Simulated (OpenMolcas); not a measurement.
# A workflow on CF3 (SMILES F[C](F)F), part 2 of 4

OpenMolcas 26.06. Earlier steps stand in the parts before.

## (4) The energy along one coordinate at CASPT2(3,3)/ANO-RCC-VDZP (DKH2, ipea shift 0.25 Eh, pt2 variant SS) (run 3)

The input, step3.input:

```
>>> COPY $CurrDir/step2.RasOrb $Project.RasOrb
>>> ForEach K in (1, 2, 3, 4, 5, 6, 7, 8, 9)

&GATEWAY
 COORD
 $CurrDir/point$K.xyz
 BASIS
 ANO-RCC-VDZP
 GROUP
 NoSym

&SEWARD

&RASSCF
 FILEORB
 $Project.RasOrb
 SPIN
 2
 NACTEL
 3 0 0
 INACTIVE
 15
 RAS2
 3
 ORBLISTING
 Nothing
 ORBAPPEAR
 Compact

&CASPT2
 IMAGINARY
 0.2
 FROZEN
 4
>>> EndDo
```

On the command line:

```sh
export MOLCAS_MEM=1860
pymolcas step3.input > step3.log
```

The program printed:

```text
--- Start Module: gateway ---

                                              &GATEWAY

                       available to each process: 1.9 GB of memory, 1 thread

++    Symmetry information:
      ---------------------

                    Character Table for C1

                             E
                    a        1  x, y, xy, Rz, z, xz, Ry, yz, Rx, I
--

++    Basis set information:
      ----------------------

      Basis set label: F.ANO-RCC...3S2P1D.

      Electronic valence basis set:
      ------------------
      Associated Effective Charge   9.000000 au
      Associated Actual Charge      9.000000 au
      Nuclear Model: Point charge

      Shell  nPrim  nBasis  Cartesian Spherical Contaminant
         s      14       3        X
         p       9       2        X
         d       4       1                 X

      Basis set label: C.ANO-RCC...3S2P1D.

      Electronic valence basis set:
      ------------------
      Associated Effective Charge   6.000000 au
      Associated Actual Charge      6.000000 au
      Nuclear Model: Point charge

      Shell  nPrim  nBasis  Cartesian Spherical Contaminant
         s      14       3        X
         p       9       2        X
         d       4       1                 X

      Basis set label: F.ANO-RCC...3S2P1D.

      Electronic valence basis set:
      ------------------
      Associated Effective Charge   9.000000 au
      Associated Actual Charge      9.000000 au
      Nuclear Model: Point charge

      Shell  nPrim  nBasis  Cartesian Spherical Contaminant
         s      14       3        X
         p       9       2        X
         d       4       1                 X
--

++    Molecular structure info:
      -------------------------

                    ************************************************
                    **** Cartesian Coordinates / bohr, angstrom ****
                    ************************************************

     Center  Label                x              y              z                     x              y              z
        1      F1              -2.094346       0.031048       0.396833             -1.108280       0.016430       0.209995
        2      C2              -0.074644      -0.112439      -0.541784             -0.039500      -0.059500      -0.286700
        3      F3               1.245141      -1.974575       0.429535              0.658900      -1.044900       0.227300
        4      F4               1.149142       2.039959      -0.389095              0.608100       1.079500      -0.205900

                    ***************************************
                    *    InterNuclear Distances / bohr    *
                    ***************************************

               1 F1            2 C2            3 F3            4 F4
    1 F1       0.000000
    2 C2       2.231767        0.000000
    3 F3       3.895608        2.480493        0.000000
    4 F4       3.895333        2.480682        4.098275        0.000000

                    *******************************************
                    *    InterNuclear Distances / angstrom    *
                    *******************************************

               1 F1            2 C2            3 F3            4 F4
    1 F1       0.000000
    2 C2       1.181000        0.000000
    3 F3       2.061467        1.312620        0.000000
    4 F4       2.061322        1.312721        2.168713        0.000000

                    **************************************
                    *    Valence Bond Angles / degree    *
                    **************************************
                          Atom centers                 Phi
                      1 F1       2 C2       3 F3       111.41
                      1 F1       2 C2       4 F4       111.39
                      3 F3       2 C2       4 F4       111.39
--

            Nuclear Potential Energy            129.08531793 au

--- Stop Module: gateway /rc=_RC_ALL_IS_WELL_ ---

--- Start Module: seward ---

                                              &SEWARD

                       available to each process: 1.9 GB of memory, 1 thread

               SEWARD will generate:
                  Multipole Moment integrals up to order  2
                  Kinetic Energy integrals
                  Nuclear Attraction integrals (point charge)
                  One-Electron Hamiltonian integrals
                  Velocity integrals
                  Relativistic Douglas-Kroll-Hess integrals:
                    - Parametrization         : EXP
                    - DKH order of Hamiltonian: 2
                    - DKH order of Properties : 0
                         - multipole moment operators
                         - electric potential operators
                         - contact operators
                  Orbital angular momentum around (  0.0696   0.0070   0.0262 )
                  Velocity quadrupole around (  0.0696   0.0070   0.0262 )
                  Atomic mean-field integrals
                  Two-Electron Repulsion integrals

                   Integrals are discarded if absolute value <: 1.00E-14
                   Integral cutoff threshold is set to       <: 1.00E-16

            Nuclear Potential Energy            129.08531793 au

      Basis set specifications :
      Symmetry species         a
      Basis functions           56

--- Stop Module: seward /rc=_RC_ALL_IS_WELL_ ---
--- Module seward spent 2 seconds ---

--- Start Module: rasscf ---

                                              &RASSCF

                       available to each process: 1.9 GB of memory, 1 thread

[... 92 lines left out ...]
      Convergence after 12 iterations
[... 12 lines left out ...]
      conf/sym  111     Coeff  Weight
[... 14 lines left out ...]
      RASSCF energy for state  1                   -336.53660153
[... 42 lines left out ...]
      Dipole Moment (debye):
[... 119 lines left out ...]
      Imaginary shift                            0.20
[... 51 lines left out ...]
      Total energy:            -337.1829089463
[... 258 lines left out ...]
                                         RASSCF iterations: Energy and convergence statistics
[... 21 lines left out ...]
      energy=    -336.555897
[... 11 lines left out ...]
++    Final optimization conditions:
[... 17 lines left out ...]
      Von Neumann Entropy (Root   1) =  0.57791
[... 106 lines left out ...]
 ###    WARNING: User changed nr of frozen orbitals.                         ###
[... 88 lines left out ...]
      Reference energy:        -336.5558970371
[... 195 lines left out ...]
      Nuclear repulsion energy =  120.71537819
[... 88 lines left out ...]
      printout of CI-coefficients larger than  0.05 for root  1
[... 9 lines left out ...]
      *                                                    Final results                                                     *
[... 19 lines left out ...]
::    RASSCF root number  1 Total energy:   -336.54585053
[... 95 lines left out ...]
      Spin density orbitals for root   1 are written to the SPDORB.1 file
[... 98 lines left out ...]
  FINAL CASPT2 RESULT:
[... 30 lines left out ...]
::    CASPT2 Root  1     Total energy:   -337.19556980
[... 253 lines left out ...]
      Note: transformation to natural orbitals
[... 10 lines left out ...]
      Natural orbitals and occupation numbers for root  1
[... 20 lines left out ...]
      Final state energy(ies):
[... 98 lines left out ...]
      Natural orbitals for root   1 are written to the RASORB.1 file
[... 72 lines left out ...]
 Compute H0 matrices for state    1
[... 33 lines left out ...]
      Reference weight:           0.85916
[... 270 lines left out ...]
      Convergence after 15 iterations
[... 12 lines left out ...]
      conf/sym  111     Coeff  Weight
[... 18 lines left out ...]
      RASSCF energy for state  1                   -336.46997626
[... 42 lines left out ...]
      Dipole Moment (debye):
[... 122 lines left out ...]
      Imaginary shift                            0.20
[... 49 lines left out ...]
      Total energy:            -337.1198770327
[... 259 lines left out ...]
                                         RASSCF iterations: Energy and convergence statistics
[... 21 lines left out ...]
      energy=    -336.444399
[... 13 lines left out ...]
++    Final optimization conditions:
[... 17 lines left out ...]
      Von Neumann Entropy (Root   1) =  0.82040
[... 108 lines left out ...]
 ###    WARNING: User changed nr of frozen orbitals.                         ###
[... 87 lines left out ...]
      Reference energy:        -336.4443990635
[... 196 lines left out ...]
      Nuclear repulsion energy =   99.88613934
[... 88 lines left out ...]
      printout of CI-coefficients larger than  0.05 for root  1
[... 9 lines left out ...]
      *                                                    Final results                                                     *
[... 19 lines left out ...]
::    RASSCF root number  1 Total energy:   -336.44718521
[... 97 lines left out ...]
      Spin density orbitals for root   1 are written to the SPDORB.1 file
[... 98 lines left out ...]
  FINAL CASPT2 RESULT:
[... 29 lines left out ...]
::    CASPT2 Root  1     Total energy:   -337.07218652
[... 253 lines left out ...]
      Note: transformation to natural orbitals
[... 8 lines left out ...]
      Natural orbitals and occupation numbers for root  1
[... 20 lines left out ...]
      Final state energy(ies):
[... 99 lines left out ...]
      Natural orbitals for root   1 are written to the RASORB.1 file
[... 72 lines left out ...]
 Compute H0 matrices for state    1
[... 34 lines left out ...]
      Reference weight:           0.86443
[... 268 lines left out ...]
      Convergence after 20 iterations
[... 12 lines left out ...]
      conf/sym  111     Coeff  Weight
[... 14 lines left out ...]
      RASSCF energy for state  1                   -336.44876529
[... 42 lines left out ...]
      Dipole Moment (debye):
[... 44 lines left out ...]
      Natural Bond Order analysis for root number:  1

++    Natural Bond Order analysis
      ---------------------------
      Based on LoProp computed density
      -------------------------------------------------------------------------------------
      Atom A       Atom B       Bond Order
      -------------------------------------------------------------------------------------
      NBO located      1.000 non-bonded electrons on atom F1
      NBO located      1.000 non-bonded electrons on atom F1
      NBO located      0.995 non-bonded electrons on atom C2
      NBO located      0.999 non-bonded electrons on atom F3
      NBO located      0.995 non-bonded electrons on atom F3
      NBO located      0.999 non-bonded electrons on atom F4
      NBO located      0.962 non-bonded electrons on atom F4
      The remaining    9.896 electrons are to be considered as diffuse
--

--

      Average orbitals are written to the RASORB file
      Natural orbitals for root   1 are written to the RASORB.1 file
      Spin density orbitals for root   1 are written to the SPDORB.1 file

--- Stop Module: rasscf /rc=_RC_ALL_IS_WELL_ ---
--- Module rasscf spent 1 second ---

--- Start Module: caspt2 ---

                                              &CASPT2

                       available to each process: 1.9 GB of memory, 1 thread

 ###############################################################################
 ###    WARNING: User changed nr of frozen orbitals.                         ###
 ###############################################################################

++    Wave function specifications:
      -----------------------------

      Number of closed shell electrons          22
      Number of electrons in active shells       3
      Max number of holes in RAS1 space          0
      Max number of electrons in RAS3 space      0
      Number of inactive orbitals               11
      Number of active orbitals                  3
      Number of secondary orbitals              38
      Spin quantum number                      0.5
      State symmetry                             1
      Number of CSFs                             8
      Number of CASSCF root(s) available         1
      CASPT2 state passed to geometry opt.       1
      A file JOBMIX will be created
      This is a CASSCF or RASSCF reference function
--

++    Orbital specifications:
      -----------------------

      Symmetry species                           1
                                                 a
      Frozen orbitals                            4
      Inactive orbitals                         11
      Active orbitals                            3
      Secondary orbitals                        38
      Deleted orbitals                           0
      Number of basis functions                 56
--

++    CASPT2 specifications:
      ----------------------

      Type of calculation                        SS-CASPT2
      Fock operator                              state-specific
      IPEA shift                                 0.25
      Real shift                                 0.00
      Imaginary shift                            0.20
      The input orbitals will be transformed to quasi-canonical
--

--------------------------------------------------------------------------------
 Estimated memory requirements:
  POLY3 :                   250248
  RHS:                      304320
  SIGMA :                   347812
  PRPCTL:                        0
 Available workspace:    232488372

++ CASPT2 computation for group   1

********************************************************************************
 Multi-State initialization phase begins for group   1
--------------------------------------------------------------------------------
********************************************************************************
 Compute H0 matrices for state    1
--------------------------------------------------------------------------------
--------------------------------------------------------------------------------
 H0 matrices have been computed.

********************************************************************************
  CASPT2 EQUATION SOLUTION
--------------------------------------------------------------------------------

  Total nr of CASPT2 parameters:
   Before reduction:      164980
   After  reduction:      160005

 Variance of |WF0>:       2.9655321558

 The contributions to the second order correlation energy in atomic units.
-----------------------------------------------------------------------------------------------------------------------------
  IT.      VJTU        VJTI        ATVX        AIVX        VJAI        BVAT        BJAT        BJAI        TOTAL       RNORM
-----------------------------------------------------------------------------------------------------------------------------
   1    -0.000001   -0.001781   -0.000004   -0.015353   -0.046117   -0.012575   -0.063722   -0.478097   -0.617651    0.008366
   2    -0.000002   -0.001863   -0.000004   -0.015502   -0.046486   -0.012704   -0.063814   -0.478314   -0.618688    0.001369
   3    -0.000002   -0.001870   -0.000004   -0.015499   -0.046473   -0.012698   -0.063791   -0.478275   -0.618611    0.000267
   4    -0.000002   -0.001872   -0.000004   -0.015497   -0.046464   -0.012695   -0.063787   -0.478266   -0.618587    0.000049
   5    -0.000002   -0.001872   -0.000004   -0.015497   -0.046464   -0.012695   -0.063788   -0.478267   -0.618588    0.000010
   6    -0.000002   -0.001872   -0.000004   -0.015497   -0.046464   -0.012695   -0.063788   -0.478267   -0.618589    0.000002
-----------------------------------------------------------------------------------------------------------------------------

  FINAL CASPT2 RESULT:

      Reference energy:        -336.4487652893
      E2 (Non-variational):      -0.6185889811
      Shift correction:          -0.0018478726
      E2 (Variational):          -0.6204368536
      Total energy:            -337.0692021429
      Residual norm:              0.0000002769
      Reference weight:           0.86462

      Contributions to the CASPT2 correlation energy
      Active & Virtual Only:         -0.0126995301
      One Inactive Excited:          -0.0792867651
      Two Inactive Excited:          -0.5266026859

++ Denominators, etc.
--------------------------------------------------------------------------------------------------------------
 Report on small energy denominators, large coefficients, and large energy contributions.
CASE  SYMM ACTIVE-MIX  NON-ACTIVE INDICES          DENOMINATOR     RHS VALUE       COEFFICIENT     CONTRIBUTION
VJTIP    1  Mu1.0002  In1.010 In1.010               1.99547302     -0.04318145      0.02516344     -0.00108659
AIVX     1  Mu1.0003  In1.007 Se1.042               4.71084641      0.17527116     -0.03698002     -0.00648153
VJAIP    1  Mu1.0002  Se1.030 In1.012 In1.010       2.44649028     -0.06272324      0.02751084     -0.00172557
[... 13 lines of this table left out ...]
BJAIM    1  Se1.045 In1.013 Se1.045 In1.014         6.96653663      0.24827817     -0.03560920     -0.00884099
--

   (Skipping property calculation,
    use PROP keyword to activate)
--

  Total CASPT2 energies:
::    CASPT2 Root  1     Total energy:   -337.06920214

  A NEW JOBIPH FILE NAMED 'JOBMIX' IS PREPARED.
********************************************************************************
--- Stop Module: caspt2 /rc=_RC_ALL_IS_WELL_ ---

>>> END FOREACH

.##################.
.# Happy landing! #.
.##################.

    Timing: Wall=43.69 User=38.35 System=5.25
```

Run time: 44 s. Hardware: 1 thread of Arm Neoverse V2, shared host; peak memory 0.39 GiB.

The scan, from its lowest point:

```tsv
C2–F1 (Å)	energy (kJ/mol)
1.181	55.8
1.313	0.0
1.444	22.6
1.641	105.5
1.903	221.3
2.232	323.7
2.625	346.5
3.151	350.3
3.938	354.4
```

(Part 2 of 4 ends here.)
